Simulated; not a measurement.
Input (RI-MP2/def2-TZVPPD):
A basis named .json is the Basis Set Exchange file of that set.

Input:
```yaml
crystal:
  periodic: [false, false, false]
  atoms:
    - {symbol: Be, position_ang: [0.00000000, 0.00000000, 0.00000000]}
basis:
  gaussian:
    orbitals: def2-TZVPPD.json
    fitting: {mean_field: def2-universal-jkfit, correlation: def2-TZVPPD-RIFIT.json}
magnetization: {spin_polarized: true, initial_magnetization: 2}
correlation: {method: mp2, electrons: outside_noble_gas}
scf: {lower_state_search: full}
```

End of the output:

```
integrals: 0.00 GiB planned
51 factors; integrals over basis functions are off by at most 3.4e0 eV
58 factors; integrals over basis functions are off by at most 1.5e0 eV
mean field: 0.04 GiB planned
mean field evaluation 1: about -394.2640 eV, gradient 3.6e0 eV
mean field evaluation 2: about -394.7420 eV, gradient 1.9e0 eV
mean field evaluation 4: about -394.9023 eV, gradient 2.9e-1 eV
mean field evaluation 8: about -394.2640 eV, gradient 3.6e0 eV
mean field evaluation 16: about -394.9049 eV, gradient 5.8e-6 eV
mean field -394.90487669 eV, -14.5124865421 hartree, gradient 1.1e-6 eV, S^2 2.000007; 3 other end points of the search recorded, 0 dependent functions left out
1 core orbitals not correlated
reference -394.90487669 eV, -14.5124865421 hartree; 2, 0 occupied and 19, 21 virtual orbitals, 58 factors
second order -0.06107708 eV of doubles, -0.00000000 eV of singles
Total energy: -394.96595377 eV, -14.5147310835 hartree
```
